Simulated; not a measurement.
Species: C$_{7}$H$_{13}$, net charge 0, doublet state. It need not be the lowest isomer of its formula. SMILES: [CH2]C/C=C(\C)CC
Structure (B3LYP-D3(BJ)/def2-TZVP minimum search):
```
C
C 1 1.3346
H 2 1.0870 1 117.51
C 2 1.5028 3 114.30 1 178.76
H 4 1.0970 2 109.17 3 56.49
H 4 1.0987 5 104.71 2 -118.24
C 4 1.4900 5 109.12 6 -117.76
H 7 1.0813 4 120.33 5 -154.13
H 7 1.0816 8 118.34 4 173.51
C 1 1.5038 2 124.41 3 178.76
H 10 1.0876 1 112.93 2 -10.28
H 10 1.0934 11 107.71 6 -102.10
H 10 1.0940 11 107.89 12 -114.72
C 1 1.5092 2 120.27 3 -1.39
H 14 1.0919 1 109.16 2 6.92
H 14 1.0964 15 106.69 1 -117.67
C 14 1.5330 15 109.26 16 -117.34
H 17 1.0910 14 111.75 15 175.72
H 17 1.0915 18 107.54 14 121.72
H 17 1.0919 18 107.89 19 116.39
```
Charge 0, spin multiplicity 2.


Wanted: enthalpy of formation at 298 K (from the atomisation energy, B3LYP-D3(BJ)/def2-TZVP harmonic zero-point and thermal terms from the program, and the atoms' enthalpies of formation in the G2/97 table; no spin-orbit terms, and no core term in the frozen-core levels), in kcal/mol. Correlated levels leave the core frozen unless marked. Open shells are spin-unrestricted. No spin-orbit coupling. Non-relativistic. The coupled-cluster limit lacks core correlation, which all-electron functionals hold. CBS marks a two-point X^-3 extrapolation of the correlation energy; Hartree-Fock from the larger set. The bracket is a focal-point correction in the basis named.

```
level                          program  enthalpy of formation at 298 K (kcal/mol)
----------------------  --------------  -----------------------------------------
BLYP-D3(BJ)/def2-TZVPD  unnamed + dftd3                                       39.9
```

Question: Predict the RI-MP2/CBS(cc-pVTZ,cc-pVQZ)+[CCSD(T)-MP2]/cc-pVTZ result.

Answer: 33.8 kcal/mol
